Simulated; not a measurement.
Species: CHCl$_{2}$, charge 0, multiplicity 2. SMILES: [CH](Cl)Cl
Geometry from a B3LYP-D3(BJ)/def2-TZVP optimisation:
```xyz
4

C      0.1584    -0.0036     0.6688
Cl    -0.0688     1.4728    -0.1507
Cl    -0.0358    -1.4714    -0.1744
H      0.8276    -0.0029     1.5147
```
Charge 0, spin multiplicity 2.

Wanted: enthalpy of formation at 298 K, in kcal/mol. Set-up: frozen cores in correlated levels; 6-31G* and kin with 6d, 5d where marked; open shells spin-unrestricted; non-relativistic; no spin-orbit coupling; no dispersion term unless named. CBS(X,Y): correlation extrapolated as X^-3; Hartree-Fock from the larger set. [CCSD(T)-MP2]/basis is that difference in the basis named. Ab initio and DFT rows: single points at B3LYP-D3(BJ) geometries, with unscaled harmonic terms from B3LYP/6-31G* at its own minima, enthalpies of formation by atomisation with measured atoms.

```json
[
 {"species": "Cl[CH]Cl", "coefficient": "+1", "E at B3LYP/6-31G*, Eh": "-959.03385", "E at PBE/def2-TZVPD, Eh": "-958.66652", "H(298 K) - E, kcal/mol": "12.79"},
 {"species": "C atom", "coefficient": "-1", "E at B3LYP/6-31G*, Eh": "-37.84628", "E at PBE/def2-TZVPD, Eh": "-37.79605", "H(298 K) - E, kcal/mol": "-"},
 {"species": "Cl atom", "coefficient": "-2", "E at B3LYP/6-31G*, Eh": "-460.13624", "E at PBE/def2-TZVPD, Eh": "-459.95933", "H(298 K) - E, kcal/mol": "-"},
 {"species": "H atom", "coefficient": "-1", "E at B3LYP/6-31G*, Eh": "-0.50027", "E at PBE/def2-TZVPD, Eh": "-0.49962", "H(298 K) - E, kcal/mol": "-"}
]
```

The atoms take no thermal term, since their enthalpies of formation at 0 K are used: the result is the sum of coefficient times E, plus the molecule's thermal term, plus number times (enthalpy of formation minus H(298) - H(0)) over the atoms. Measured values of the atoms (G2/97 table in ASE), kcal/mol:

```csv
atom,number,enthalpy of formation of the gas at 0 K,H(298) - H(0) of the element's standard state
C,1,169.98,0.25
Cl,2,28.59,1.10
H,1,51.63,1.01
```

Coupled cluster is a level with limits of its own, used here on species with T1 under 0.025 (0.045 for open shells) and stable references: RI-MP2/CBS(aug-cc-pV(T+d)Z,aug-cc-pV(Q+d)Z)+[CCSD(T)-MP2]/aug-cc-pV(T+d)Z. Value to compare with, RI-MP2/CBS(aug-cc-pV(T+d)Z,aug-cc-pV(Q+d)Z)+[CCSD(T)-MP2]/aug-cc-pV(T+d)Z: 20.5 kcal/mol. 1 Eh = 627.5095 kcal/mol.

Task: Compute it at each level from the table, and compare with RI-MP2/CBS(aug-cc-pV(T+d)Z,aug-cc-pV(Q+d)Z)+[CCSD(T)-MP2]/aug-cc-pV(T+d)Z.

Result: 
- B3LYP/6-31G*: the sum of coefficient times E is -0.41482 Eh, or -260.30 kcal/mol; the thermal terms add 12.79; the atoms' measured terms add 275.33. Result: 27.8 kcal/mol. Its difference against RI-MP2/CBS(aug-cc-pV(T+d)Z,aug-cc-pV(Q+d)Z)+[CCSD(T)-MP2]/aug-cc-pV(T+d)Z is 7.3 kcal/mol.
- PBE/def2-TZVPD: the sum of coefficient times E is -0.45219 Eh, or -283.75 kcal/mol; the thermal terms add 12.79; the atoms' measured terms add 275.33. Result: 4.4 kcal/mol. Its difference against RI-MP2/CBS(aug-cc-pV(T+d)Z,aug-cc-pV(Q+d)Z)+[CCSD(T)-MP2]/aug-cc-pV(T+d)Z is -16.1 kcal/mol.
